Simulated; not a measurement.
**How the smallest direct gap on the k points sampled of cubic BN moves with the method**

No measured value is used here.

| level (code) | value (eV) | cell (Å³/atom) |
|---|---|---|
| LDA | 8.69 | 5.91 |
| BLYP | 8.92 | 5.91 |
| PBE | 8.83 | 5.91 |
| PBEsol | 8.77 | 5.91 |
| PBE-D4 | 8.86 | 5.87 |
| PBEsol-D3(BJ) | 8.85 | 5.80 |
| r²SCAN | 9.56 | 5.91 |
| r²SCAN-D4 | 9.62 | 5.85 |
| PBE0 | 11.33 | 5.91 |
| r²SCANh | 10.44 | 5.91 |
| Hartree–Fock | 19.40 | 5.91 |
| G0W0@PBE | 11.31 ± 0.0003 | 5.91 |

Computed values are for a static lattice.  A ± on a computed value is a rough bar: the spread of its extrapolation, a floor set from checks against published values, or a statistical error. Values are at the measured cell; PBE-D4 at the level's own relaxed cell; PBEsol-D3(BJ) at the level's own relaxed cell; r²SCAN-D4 at the level's own relaxed cell. Cutoffs and k meshes differ between the levels. The program's density-functional and Hartree–Fock values are scalar-relativistic unless marked +SOC, with PAW data made under PBE.

The program is a quantum-chemistry and plane-wave code.
